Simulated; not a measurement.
C3H2F2O can be A, `O=C1CC1(F)F`, or B, `FC1(F)C=CO1`.

Computed with an electronic-structure code on PBE0-D4/def2-TZVP structures; ΔE is electronic, products minus reactants. CBS: MP2 limit from def2 TZ/QZ plus the TZ coupled-cluster correction, frozen cores. Functionals use def2-TZVPP. B3LYP here is the variant with VWN-RPA as its local correlation; programs differ in this.

Task: Which isomer does CCSD(T)/CBS put lower? Give the gap. (Best estimate.)

Result: The calculation gave: B, by 56.2 kJ/mol.

Task: Give E(B) − E(A) in kJ/mol with PBE-D4, PBE0-D4, B3LYP-D4, B2PLYP, CCSD/def2-TZVPP, ωB97M-V, CCSD(T)/def2-TZVPP. (An estimate is asked.)

Result: The calculation gave: PBE-D4 -35.0, PBE0-D4 -43.2, B3LYP-D4 -37.9, B2PLYP -43.4, CCSD/def2-TZVPP -52.6, ωB97M-V -50.1, CCSD(T)/def2-TZVPP -53.7. None reverses the order clearly.

Largest T1 diagnostic: 0.014.

From PBE to PBE0 (25 % exact exchange), in def2-TZVPP and without D4, E(B) − E(A) moves by −8.4 kJ/mol.

Wall times of runs on species here (8 atoms): PBE-D4/def2-TZVPP single point (2 runs), 1.9 to 2 s each; CCSD(T)/def2-TZVPP single point (2 runs), 41 s to 2.3 min each. They ran on 4 threads of Arm Neoverse V1 or Intel Xeon 6975P-C. The hosts were shared with other jobs. The program was a development build.
